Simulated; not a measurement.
Relaxed structures of C3H4N (charge +1), closed shell (PBE0-D4/def2-TZVP; forces vanish, vibrations not checked; lower isomers may exist, and structures with a doubtful reference or unclear bonds are left out; Å). Basis: def2-TZVPP; cores frozen in the correlated methods.

(1) Rank them by CCSD(T) energy, lowest first, and give each one's height above the lowest. Links in brackets join atoms within 1.22 times the sum of their covalent radii (1.1 for two metals). (To be estimated.)
A.
C₃H₄N ([CH][C][CH][NH2]), total charge +1
```
8
angstrom
C 0.6395 1.5415 -1.2662
N -0.1017 -1.2476 0.7080
C -0.5093 -0.0598 0.4182
C 0.1332 0.7715 -0.4912
H 1.0972 2.2198 -1.9577
H -1.4067 0.2988 0.9205
H 0.7271 -1.6438 0.2770
H -0.6010 -1.8210 1.3779
```
B.
C₃H₄N ([CH2][CH][C][NH]), total charge +1
```
8
angstrom
C 0.1047 0.8011 -0.4846
N 0.6224 1.4949 -1.2295
C -0.5494 -0.0307 0.4340
C -0.0747 -1.2549 0.6911
H 1.0796 2.1060 -1.8866
H -1.4373 0.3876 0.8988
H 0.8150 -1.6466 0.2113
H -0.5858 -1.8928 1.4029
```
C.
C₃H₄N ([C][N][CH][CH3]), total charge +1
```
8
angstrom
C 0.3308 1.4073 -1.6172
N -0.0406 0.7838 -0.6615
C -0.4642 0.1299 0.3805
C 0.1095 -1.1022 0.8357
H 0.3887 -0.9581 1.8972
H -1.3076 0.5801 0.9128
H 0.9369 -1.4747 0.2388
H -0.7127 -1.8366 0.9260
```
D.
C₃H₄N ([CH][N][CH][CH2]), total charge +1
```
8
angstrom
C 0.6082 1.4834 -1.2130
N 0.1072 0.7779 -0.4748
C -0.5389 -0.0397 0.4305
C -0.0706 -1.2547 0.6878
H 1.0871 2.1476 -1.9134
H -1.4184 0.4149 0.8707
H 0.8181 -1.6499 0.2107
H -0.5928 -1.8797 1.4014
```

T1 diagnostic: at most 0.018. The restricted Hartree–Fock reference is unstable towards an unrestricted one at one or more of these structures.

Answers

(1) The calculation gives: B (0.0 kJ/mol), A (37.5 kJ/mol), D (46.6 kJ/mol), C (211.2 kJ/mol). Heights count from the lowest.

For scale, one of the runs: CCSD(T)/def2-TZVPP, 180 basis functions, launched by `dft run in.yaml --threads 2 --pin off --events-out ev --progress --plain --max-ram 4352MiB`. The run took 43 s on 2 CPU threads of an Arm Neoverse V2 (shared host), with 1.8 GiB of host memory at its peak.
